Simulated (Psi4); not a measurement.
**C4H5N ((Z)-2-Butenenitrile) at HF/STO-3G**

Aim: the vertical singlet–triplet gap of C4H5N ((Z)-2-Butenenitrile) at HF/STO-3G, from 2 runs. 

The calculation is run with Psi4 1.11.

2 further runs of the same task are left out: 2 set aside as unsound or not needed. Runs told in other sessions of the task aren't counted.

## 1. Starting point

C4H5N: 10 atoms, total charge 0, spin state singlet. SMILES: `C/C=C\C#N`. Geometry: relaxed at PBE0-D4/def2-TZVP.

Bond lengths: C1–C2 1.482 Å, C2–C3 1.335 Å, C3–C4 1.422 Å, C4–N5 1.153 Å, C1–H6 1.090 Å, C1–H7 1.094 Å, C1–H8 1.094 Å, C2–H9 1.087 Å, C3–H10 1.084 Å. Some angles: C1–C2–C3 125.9°, C2–C3–C4 122.8°, C3–C4–N5 179.4°, C1–C2–H9 117.0°, C3–C2–H9 117.1°, C2–C1–H6 112.1°, C2–C1–H7 110.3°, C2–C1–H8 110.3°, C2–C3–H10 121.1°, C4–C3–H10 116.1°.

## 2. Energy and forces at HF/STO-3G

run.py

```python
import psi4

psi4.set_memory('2200 MB')
psi4.set_num_threads(1)
psi4.set_output_file('output.dat', False)

geom = psi4.geometry("""
0 1
C
C 1 1.482328
C 2 1.334918 1 125.92165
C 3 1.421792 2 122.78213 1 0.00115
N 4 1.152641 2 153.01274 3 179.9997
H 1 1.09025 2 112.09218 3 -0.03237
H 1 1.094379 6 108.75179 2 -122.20939
H 1 1.094379 6 108.75359 7 -115.57662
H 2 1.086628 3 117.07926 4 179.9989
H 3 1.083915 2 121.09438 9 -0.00034
units angstrom
symmetry c1
no_reorient
no_com
""")

options = {'basis': 'STO-3G', 'puream': True, 'e_convergence': 1e-09, 'd_convergence': 1e-08, 'scf_type': 'pk'}
psi4.set_options(options)

e = psi4.gradient("scf")
print('gradient / Eh bohr^-1')
print(e.np.round(6))
```

Run with:

```
python run.py
```

output.dat, cut to the lines that bear on the results:

```text
[...]
  Running in c1 symmetry.
[...]
  Nuclear repulsion =  142.540547275758456
[...]
  Multiplicity = 1
[...]
  Nalpha       = 18
  Nbeta        = 18
[...]
    Number of basis functions: 30
[...]
   @RHF iter   1:  -206.09351828067653   -3.38874e+00   1.44247e-02 DIIS/ADIIS
[...]
   @RHF iter  13:  -206.21243098876752   -2.55795e-13   3.56777e-09 DIIS
[...]
    Orbital Energies [Eh]
    ---------------------
    Doubly Occupied:
       1A    -15.346645     2A    -11.080013     3A    -11.072251
       4A    -11.069538     5A    -11.060951     6A     -1.166657
       7A     -1.060257     8A     -0.934294     9A     -0.785980
      10A     -0.651330    11A     -0.614796    12A     -0.561945
      13A     -0.514867    14A     -0.504610    15A     -0.460120
      16A     -0.460012    17A     -0.406459    18A     -0.317501
[...]
  @RHF Final Energy:  -206.21243098876752
   => Energetics <=
    Nuclear Repulsion Energy =            142.5405472757584562
    One-Electron Energy =                -561.3695057204354271
    Two-Electron Energy =                 212.6165274559094485
    Total Energy =                       -206.2124309887675224
[...]
 Multipole Moments:
 ------------------------------------------------------------------------------------
     Multipole            Electronic (a.u.)      Nuclear  (a.u.)        Total (a.u.)
 ------------------------------------------------------------------------------------
 L = 1.  Multiply by 2.5417464519 to convert [e a0] to [Debye]
 Dipole X            :          0.0001428           -0.0001943           -0.0000515
 Dipole Y            :         -5.0369693            6.3737726            1.3368034
 Dipole Z            :          2.4859259           -2.3263557            0.1595701
 Magnitude           :                                                    1.3462934
[...]
  -Total Gradient:
     Atom            X                  Y                   Z
    ------   -----------------  -----------------  -----------------
       1        0.000003179200    -0.005532495580     0.034450533386
       2       -0.000002680917     0.018009515874    -0.044970501931
       3        0.000000586711    -0.045228501141     0.004022644897
       4       -0.000001283246     0.019237828619     0.004207966543
       5       -0.000000149601     0.012353571882     0.005212940353
       6        0.000002420225    -0.004469087223    -0.002272447287
       7       -0.003157379377     0.003666766564    -0.001877996990
       8        0.003154643081     0.003674742695    -0.001882617625
       9        0.000000686848    -0.001056541137     0.002376848191
      10       -0.000000022923    -0.000655800554     0.000732630464
[...]
```

The script printed:

```text
gradient / Eh bohr^-1
[[ 3.0000e-06 -5.5320e-03  3.4451e-02]
 [-3.0000e-06  1.8010e-02 -4.4971e-02]
 [ 1.0000e-06 -4.5229e-02  4.0230e-03]
 [-1.0000e-06  1.9238e-02  4.2080e-03]
 [-0.0000e+00  1.2354e-02  5.2130e-03]
 [ 2.0000e-06 -4.4690e-03 -2.2720e-03]
 [-3.1570e-03  3.6670e-03 -1.8780e-03]
 [ 3.1550e-03  3.6750e-03 -1.8830e-03]
 [ 1.0000e-06 -1.0570e-03  2.3770e-03]
 [-0.0000e+00 -6.5600e-04  7.3300e-04]]
```

It took 1.2 s on 1 thread of AMD EPYC 9R45 (Zen 5), shared host; peak memory 0.2 GiB.

## 3. The triplet, same level

job.in

```
memory 2.2 GB

molecule {
  0 3
  C     -0.874350    -0.903410     0.329390
  C      0.499540    -0.370780     0.490720
  C      1.000340     0.703190    -0.123930
  C      0.245920     1.488860    -1.037750
  N     -0.355550     2.133460    -1.780250
  H     -1.464900    -0.309790    -0.368830
  H     -0.841030    -1.937140    -0.028320
  H     -1.388710    -0.925420     1.295110
  H      1.158350    -0.903380     1.171210
  H      2.020400     1.024390     0.052650
  units angstrom
  symmetry c1
  no_reorient
  no_com
}

set reference uhf
set puream true
set e_convergence 1e-09
set d_convergence 1e-08
set scf_type pk
set maxiter 100

result, w = gradient("scf/STO-3G", return_wfn=True)
oeprop(w, "DIPOLE", "LOWDIN_CHARGES", "WIBERG_LOWDIN_INDICES")
```

Run with:

```
psi4 -i job.in -o job.out -n 1
```

job.out, cut to the lines that bear on the results:

```text
[...]
  Running in c1 symmetry.
[...]
  Nuclear repulsion =  142.540530378907960
[...]
  Multiplicity = 3
[...]
  Nalpha       = 19
  Nbeta        = 17
[...]
    Number of basis functions: 30
[...]
   @UHF iter   1:  -205.91730018050725   -3.21252e+00   1.47839e-02 ADIIS/DIIS
[...]
   @UHF iter  19:  -206.10364411703375   -5.96856e-13   5.72046e-09 DIIS
[...]
   @S^2 Observed:                2.250642697E+00
[...]
  @UHF Final Energy:  -206.10364411703375
   => Energetics <=
    Nuclear Repulsion Energy =            142.5405303789079596
    One-Electron Energy =                -561.2055920875384345
    Two-Electron Energy =                 212.5614175915966939
    Total Energy =                       -206.1036441170337525
  UHF NO Occupations:
  HONO-2 :   17  A 1.9275942
  HONO-1 :   18  A 1.0000000
  HONO-0 :   19  A 1.0000000
  LUNO+0 :   20  A 0.0724058
  LUNO+1 :   21  A 0.0435059
[...]
  -Total Gradient:
     Atom            X                  Y                   Z
    ------   -----------------  -----------------  -----------------
       1        0.023118706894     0.012650711167    -0.000101184555
       2        0.065940720176     0.208410972527    -0.132230925297
       3       -0.081751459996    -0.223775693010     0.137431243453
       4       -0.070736504812     0.067741737908    -0.081146558400
       5        0.058183286174    -0.061859012114     0.071445592068
       6       -0.001833388315     0.002944609561    -0.003011542801
       7        0.002173009583    -0.004162107682     0.000485160835
       8        0.000468454608    -0.001033360752     0.004586149586
       9        0.004859136889    -0.000555533922     0.002439881400
      10       -0.000421961200    -0.000362323683     0.000102183711
[...]
 Multipole Moments:
 ------------------------------------------------------------------------------------
     Multipole            Electronic (a.u.)      Nuclear  (a.u.)        Total (a.u.)
 ------------------------------------------------------------------------------------
 L = 1.  Multiply by 2.5417464519 to convert [e a0] to [Debye]
 Dipole X            :         -3.6810149            4.2026753            0.5216604
 Dipole Y            :        -33.5453969           32.8624129           -0.6829840
 Dipole Z            :         24.1512789          -23.4124784            0.7388005
 Magnitude           :                                                    1.1333238
[...]
```

Wall time 1.2 s (1 thread of AMD EPYC 9R45 (Zen 5), shared host); peak memory 0.2 GiB.

## 4. Outcome

Level: HF/STO-3G.

```
                                        quantity          value
                           singlet: total energy  -206.21243 Eh
                          singlet: dipole moment         3.42 D
                            singlet: HOMO energy       -8.64 eV
                            singlet: LUMO energy        6.23 eV
                          singlet: HOMO–LUMO gap       14.87 eV
               singlet: largest force on an atom     2.491 eV/Å
                           triplet: total energy  -206.10364 Eh
                          triplet: dipole moment         2.88 D
     triplet: HOMO energy (highest over α and β)       -5.94 eV
      triplet: LUMO energy (lowest over α and β)        3.55 eV
                                   triplet: ⟨S²⟩          2.251
               triplet: largest force on an atom    14.143 eV/Å
vertical energy of the triplet above the singlet       2.960 eV
```

**Reading.** At this shape the triplet lies 2.96 eV (68 kcal/mol) above the singlet. The largest force (singlet) is 2.49 eV/Å: the shape isn't a stationary point for this species at this level. In a minimal basis such a difference can be off by several eV, whatever the method. ⟨S²⟩ (triplet) is 2.25 where a pure triplet has 2.00: the reference is spin-contaminated.
